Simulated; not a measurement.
`CN(C)CF` + H₂ → `CN(C)C` + H–F at 400 K and 1 bar (hydrogenolysis of a C–F bond).

Isolated molecules relaxed with PBE0-D4/def2-TZVP; ΔE leaves out vibrations. CBS: MP2 limit from def2 TZ/QZ plus the TZ coupled-cluster correction, frozen cores. This one scheme is used for every species. Each species was taken in one conformer, which may not be the lowest.

| species | CCSD(T)/CBS energy (Eh) | H − E (kJ/mol) | S (J/(mol·K)) |
| --- | --- | --- | --- |
| `CN(C)CF` | -273.45091 | 328.2 | 351.1 |
| H₂ | -1.17544 | 38.0 | 139.0 |
| `CN(C)C` | -174.25827 | 342.6 | 316.7 |
| H–F | -100.39570 | 36.5 | 182.2 |

H − E and S are ideal-gas, rigid-rotor, harmonic terms from PBE0-D4/def2-TZVP, for one conformer and one mirror image of each species. For small species the MP2-based limit differs from directly extrapolated CCSD(T) by up to some mEh (0.8 for H₂); such offsets cancel only in part. 1 Eh = 2625.50 kJ/mol, R = 8.31446 J/(mol·K).

**Question.** By hand: ΔE, ΔH, ΔS and ΔG.

**Answer.** ΔE = (-174.25827) + (-100.39570) − (-273.45091) − (-1.17544) = -0.02762 Eh = -72.5 kJ/mol. Δ(H − E) = 342.6 + 36.5 − 328.2 − 38.0 = 12.9, so ΔH = -59.6 kJ/mol. ΔS = 316.7 + 182.2 − 351.1 − 139.0 = 8.8 J/(mol·K). ΔG = -59.6 − 400 × (8.8)/1000 = -63.1 kJ/mol.

**Question.** By hand: the equilibrium constant, and the temperature at which ΔG would vanish if ΔH and ΔS stayed fixed.

**Answer.** log₁₀ K = −ΔG/(RT ln 10) = 8.2. ΔH and −TΔS have one sign here, so there is no such temperature.

The number of gas molecules stays the same, so ΔS is small and ΔH decides. A doubt of 5 kJ/mol in ΔE shifts log₁₀ K by 0.7 here. Other conformers and mirror images would add mixing entropy, several J/(mol·K) or more a flexible species. These are equilibria of isolated gas molecules and say nothing of rates. Largest T1 diagnostic: 0.011 (customary marks: 0.02 for closed shells, 0.045 for open ones).

ΔS is within the doubt of such terms, so its sign, and with it that verdict, could turn.

Wall times of runs on species here (2 to 13 atoms): PBE0-D4/def2-TZVP relaxation (4 runs), 0.15 to 18 s each; PBE0-D4/def2-TZVP vibrational analysis (4 runs), 0.15 s to 2.4 min each. They ran on 2 to 4 threads of Arm Neoverse V2 or Intel Xeon Platinum 8488C (where recorded). Some hosts were shared with other jobs. The program was a development build.
